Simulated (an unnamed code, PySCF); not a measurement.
Reaction (SMILES): CCOC [methoxyethane] + 3 [H][H] (H2) -> 3 C (CH4) + O (H2O)
Each molecule is optimised on its own at B3LYP-D3(BJ)/def2-TZVP (unnamed code), one conformer each, not searched for the lowest.

Property: energy of full hydrogenation (enthalpy at 298 K, with B3LYP-D3(BJ) rigid-rotor harmonic-oscillator terms from PySCF), in kcal/mol. Correlated levels leave the core frozen unless marked. No spin-orbit coupling. Non-relativistic. Basis-set limits of correlation are two-point, X^-3; Hartree-Fock from the larger set. [CCSD(T)-MP2]/basis is that difference in the basis named.

From measured enthalpies of formation at 298 K: -59.5 kcal/mol (CCOC -51.7, G2/97 table; [H][H] (H2) 0.0, ATcT 1.112; C (CH4) -17.8, ATcT 1.112; O (H2O) -57.8, ATcT 1.112). It holds spin-orbit effects, and any other conformers, which the calculations lack, and core correlation, which the frozen-core levels lack. This is an older compilation, not checked against later work.

```
level                                                     program  energy of full hydrogenation (kcal/mol)  error against measurement
-------------------------------------------------  --------------  ---------------------------------------  -------------------------
HF/aug-cc-pVDZ                                            unnamed                                    -67.0                       -7.5
revPBE/def2-TZVPD                                         unnamed                                    -59.4                        0.1
r2SCAN-D3(BJ)/def2-TZVPD                          unnamed + dftd3                                    -56.4                        3.1
B3LYP-D4/def2-TZVPD                               unnamed + dftd4                                    -57.0                        2.5
PBE0-D3(BJ)/def2-TZVP                             unnamed + dftd3                                    -56.6                        2.9
PBE0/def2-QZVPP                                           unnamed                                    -61.2                       -1.7
r2SCANh/def2-TZVPD                                        unnamed                                    -57.9                        1.6
M06-2X/def2-TZVPD                                           PySCF                                    -53.4                        6.1
HSE06/def2-TZVPD                                          unnamed                                    -59.8                       -0.3
LC-wPBE/def2-TZVPD                                        unnamed                                    -60.2                       -0.7
SCS-MP2/6-31G*                                            unnamed                                    -46.9                       12.6
CCSD/aug-cc-pVDZ                                          unnamed                                    -61.6                       -2.1
CCSD(T)/aug-cc-pVDZ                                       unnamed                                    -59.7                       -0.2
CCSD(T)/cc-pVTZ                                           unnamed                                    -57.8                        1.7
RI-MP2/CBS(cc-pVTZ,cc-pVQZ)+[CCSD(T)-MP2]/cc-pVTZ         unnamed                                    -58.9                        0.6
```
